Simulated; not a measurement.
System: bcc Mo. Method: HSE06 (PAW).

An unreconstructed slab of the (111) face, relaxed under r²SCAN and not again under HSE06 (which leaves forces of up to 0.40 eV/Å), has 12 atoms, two equal faces of 17.197 Å² each and an energy of -59487.9390 eV. A bulk cell of 3 atoms with the same orientation and in-plane k mesh has -14873.7913 eV. Energies are extrapolated to zero smearing.

Settings: plane-wave cutoff 500 eV, 12×12×1 k mesh (along the axes of the cell as run), Fermi–Dirac smearing 0.1 eV, scalar-relativistic PAW data made under PBE.

Worked out: γ = (E_slab − N E_bulk per atom)/2A = [-59487.9390 − 12 × (-14873.7913/3)]/(2 × 17.197) = 0.2101 eV/Å². With 16.022 J/m² per eV/Å² this is 3.37 J/m², or 3.61 eV per surface cell and face.

Note: exact exchange on metals is sensitive to the k mesh and can open a false gap; the run warned that the count of filled bands differs between k points; the run warned that its SCF threshold was loose for the stress; the run warned that its exchange threshold was loose for the stress.
